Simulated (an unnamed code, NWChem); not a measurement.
**Worked example: vertical ionisation energy of C3H8S (2-propanethiol)**

The species is C3H8S (12 atoms), meant as a singlet with charge 0. SMILES: `CC(C)S`. The coordinates come from a PBE0-D4/def2-TZVP relaxation. This is one conformer, not always the lowest.

Both states at this one shape; open shells run unrestricted unless said. 1 Eh = 27.2114 eV.

```tsv
level	program	singlet C3H8S (Eh)	doublet C3H8S+ (Eh)
SVWN5/cc-pVDZ	NWChem	-514.810914	-514.477937
BLYP/cc-pVDZ	NWChem	-517.234242	-516.913046
BHLYP/cc-pVDZ	NWChem	-517.249507	-516.920661
CCSD(T)/ANO-RCC-MB (sfX2C), 8 core orbitals frozen	unnamed code	-516.953342	-516.597609
```

**Question.** Work out the vertical ionisation energy at each level.

**Answer.** 
1. SVWN5/cc-pVDZ: -514.477937 − (-514.810914) = 0.332977 Eh = 9.06 eV.
2. BLYP/cc-pVDZ: -516.913046 − (-517.234242) = 0.321196 Eh = 8.74 eV.
3. BHLYP/cc-pVDZ: -516.920661 − (-517.249507) = 0.328846 Eh = 8.95 eV.
4. CCSD(T)/ANO-RCC-MB (sfX2C): -516.597609 − (-516.953342) = 0.355733 Eh = 9.68 eV.

No measured value is set beside it here; the levels span 8.74 to 9.68 eV. Minimal sets are far from the basis-set limit.

Wall times with 12 atoms in the input: unnamed code (2 runs), 4.2 to 4.5 s each. They ran on one thread of various Arm Neoverse and Intel Xeon processors. Each time covers all that its run computed. The hosts were shared, and the unnamed code was a development build.
